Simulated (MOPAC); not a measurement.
**One shape, several levels: C3H6N2 (SMILES C=N/N=C\C)**

Aim: a comparison of 3 runs (PM3, PM6, PM7) of C3H6N2. 

The results are computed with MOPAC 23.2.5.

### 1 The structure to begin with

C3H6N2 has 11 atoms, charge 0, and is taken as a singlet. As SMILES, `C=N/N=C\C`. The shape is that of a GFN2-xTB optimisation. This is one conformer, not always the lowest.

Bond lengths: C1–N2 1.262 Å, N2–N3 1.280 Å, N3–C4 1.262 Å, C4–C5 1.497 Å, C1–H6 1.088 Å, C1–H7 1.077 Å, C4–H8 1.082 Å, C5–H9 1.090 Å, C5–H10 1.089 Å, C5–H11 1.088 Å. Some angles: C1–N2–N3 129.9°, N2–N3–C4 131.7°, N3–C4–C5 126.5°, N2–C1–H6 124.3°, N2–C1–H7 117.5°, N3–C4–H8 115.8°, C5–C4–H8 117.7°, C4–C5–H9 110.1°, C4–C5–H10 110.0°, C4–C5–H11 110.6°.

### 2 Energy and forces at PM3 (run 1)

job.mop reads:

```
DISP BONDS GRADIENTS 1SCF PM3 AUX(PRECISION=6) T=10M THREADS=1
C3H6N2 gradient

C     -0.642830 +1     1.940380 +1     0.872350 +1
N     -1.097250 +1     0.804820 +1     0.562340 +1
N     -0.678250 +1    -0.361370 +1     0.881210 +1
C     -0.007070 +1    -1.215890 +1     0.240170 +1
C      0.689500 +1    -1.003530 +1    -1.067340 +1
H      0.312880 +1     2.104080 +1     1.366290 +1
H     -1.247740 +1     2.799240 +1     0.635680 +1
H      0.064650 +1    -2.194990 +1     0.695040 +1
H      1.768540 +1    -1.082730 +1    -0.933440 +1
H      0.385220 +1    -1.768280 +1    -1.780160 +1
H      0.452350 +1    -0.021730 +1    -1.472140 +1
```

Started as:

```sh
$ mopac job.mop
```

job.out:

```text
MOPAC v23.2.5
PM3 CALCULATION RESULTS
[...]
           Empirical Formula: C3 H6 N2  =    11 atoms
      MOLECULAR POINT GROUP   :   C1
[...]
     SCF FIELD WAS ACHIEVED
[...]
                              SUM =         54.37017 KCAL/MOL = FINAL HEAT OF FORMATION
          TOTAL ENERGY            =       -770.58742 EV
          ELECTRONIC ENERGY       =      -2799.08370 EV
          CORE-CORE REPULSION     =       2028.49629 EV
          COSMO AREA              =        115.88 SQUARE ANGSTROMS
          COSMO VOLUME            =        100.25 CUBIC ANGSTROMS
          GRADIENT NORM           =        145.16509          =       43.76892 PER ATOM
          IONIZATION POTENTIAL    =          9.501435 EV
          HOMO LUMO ENERGIES (EV) =         -9.501  0.764
          NO. OF FILLED LEVELS    =         14
          MOLECULAR WEIGHT        =         70.0938         POINT GROUP:  C1
[...]
 DIPOLE           X         Y         Z       TOTAL
 POINT-CHG.     0.529    -0.105    -0.361     0.649
 HYBRID         1.297     0.335    -0.386     1.394
 SUM            1.826     0.229    -0.747     1.986
[...]
 * JOB ENDED NORMALLY *
[...]
```

Wall time 0.04 s (1 thread of Arm Neoverse N1, shared host).

### 3 Energy and forces at PM6 (run 2)

calc.mop reads:

```
PM6 1SCF BONDS GRADIENTS DISP AUX(PRECISION=6) THREADS=1
C3H6N2, PM6

C     -0.642830 1     1.940380 1     0.872350 1
N     -1.097250 1     0.804820 1     0.562340 1
N     -0.678250 1    -0.361370 1     0.881210 1
C     -0.007070 1    -1.215890 1     0.240170 1
C      0.689500 1    -1.003530 1    -1.067340 1
H      0.312880 1     2.104080 1     1.366290 1
H     -1.247740 1     2.799240 1     0.635680 1
H      0.064650 1    -2.194990 1     0.695040 1
H      1.768540 1    -1.082730 1    -0.933440 1
H      0.385220 1    -1.768280 1    -1.780160 1
H      0.452350 1    -0.021730 1    -1.472140 1
```

Started as:

```sh
$ mopac calc.mop
```

calc.out:

```text
MOPAC v23.2.5
PM6 CALCULATION RESULTS
[...]
           Empirical Formula: C3 H6 N2  =    11 atoms
      MOLECULAR POINT GROUP   :   C1
[...]
     SCF FIELD WAS ACHIEVED
[...]
                              SUM =         49.33382 KCAL/MOL = FINAL HEAT OF FORMATION
          TOTAL ENERGY            =       -806.43796 EV
          ELECTRONIC ENERGY       =      -2892.07474 EV
          CORE-CORE REPULSION     =       2085.63678 EV
          COSMO AREA              =        115.88 SQUARE ANGSTROMS
          COSMO VOLUME            =        100.25 CUBIC ANGSTROMS
          GRADIENT NORM           =        115.03490          =       34.68433 PER ATOM
          IONIZATION POTENTIAL    =          9.309969 EV
          HOMO LUMO ENERGIES (EV) =         -9.310  0.716
          NO. OF FILLED LEVELS    =         14
          MOLECULAR WEIGHT        =         70.0938         POINT GROUP:  C1
[...]
 DIPOLE           X         Y         Z       TOTAL
 POINT-CHG.     1.292    -0.099    -0.689     1.468
 HYBRID         0.907     0.259    -0.294     0.988
 SUM            2.199     0.160    -0.983     2.414
[...]
 * JOB ENDED NORMALLY *
[...]
```

Run time: 0.04 s. Hardware: 1 thread of Arm Neoverse N1, shared host.

### 4 Energy and gradient at PM7 (run 3)

job.mop reads:

```
PM7 1SCF DISP GRADIENTS BONDS AUX(PRECISION=9) THREADS=1
C3H6N2, PM7

C -0.642830 1 1.940380 1 0.872350 1
N -1.097250 1 0.804820 1 0.562340 1
N -0.678250 1 -0.361370 1 0.881210 1
C -0.007070 1 -1.215890 1 0.240170 1
C 0.689500 1 -1.003530 1 -1.067340 1
H 0.312880 1 2.104080 1 1.366290 1
H -1.247740 1 2.799240 1 0.635680 1
H 0.064650 1 -2.194990 1 0.695040 1
H 1.768540 1 -1.082730 1 -0.933440 1
H 0.385220 1 -1.768280 1 -1.780160 1
H 0.452350 1 -0.021730 1 -1.472140 1
```

Started as:

```sh
$ mopac job.mop
```

job.out:

```text
MOPAC v23.2.5
PM7 CALCULATION RESULTS
[...]
           Empirical Formula: C3 H6 N2  =    11 atoms
      MOLECULAR POINT GROUP   :   C1
[...]
     SCF FIELD WAS ACHIEVED
[...]
                              SUM =         44.48933 KCAL/MOL = FINAL HEAT OF FORMATION
          TOTAL ENERGY            =       -820.48590 EV
          ELECTRONIC ENERGY       =      -2880.05619 EV
          CORE-CORE REPULSION     =       2059.57029 EV
          COSMO AREA              =        115.88 SQUARE ANGSTROMS
          COSMO VOLUME            =        100.25 CUBIC ANGSTROMS
          GRADIENT NORM           =        106.01906          =       31.96595 PER ATOM
          IONIZATION POTENTIAL    =          9.476950 EV
          HOMO LUMO ENERGIES (EV) =         -9.477  0.612
          NO. OF FILLED LEVELS    =         14
          MOLECULAR WEIGHT        =         70.0938         POINT GROUP:  C1
[...]
 DIPOLE           X         Y         Z       TOTAL
 POINT-CHG.     1.623     0.038    -0.791     1.806
 HYBRID         0.732     0.212    -0.245     0.800
 SUM            2.355     0.250    -1.036     2.585
[...]
 * JOB ENDED NORMALLY *
[...]
```

Wall time 0.04 s (1 thread of Arm Neoverse N1, shared host).

### 5 Overview of the runs

```tsv
run	level	heat of formation (kcal/mol)	dipole moment (D)	HOMO energy (eV)	LUMO energy (eV)	wall time
1	PM3	54.37	1.99	-9.50	0.76	0.04 s
2	PM6	49.33	2.41	-9.31	0.72	0.04 s
3	PM7	44.49	2.59	-9.48	0.61	0.04 s
```

### 6 Outcome

| quantity | value |
| --- | --- |
| run 3: total energy | -30.15230 Eh |
| run 3: dipole moment | 2.59 D |
| run 3: HOMO energy | -9.48 eV |
| run 3: LUMO energy | 0.61 eV |
| run 3: HOMO–LUMO gap | 10.09 eV |
| run 3: dispersion energy | -2.46 kJ/mol |
| run 3: heat of formation at this unrelaxed shape | 44.5 kcal/mol |
| run 3: largest force on an atom | 2.769 eV/Å |

**Reading.** The dipole moment runs from 1.99 D (PM3) to 2.59 D (PM7). The HOMO–LUMO gap runs from 10.03 eV (PM6) to 10.26 eV (PM3). All runs together took 0.12 s, the longest 0.04 s.
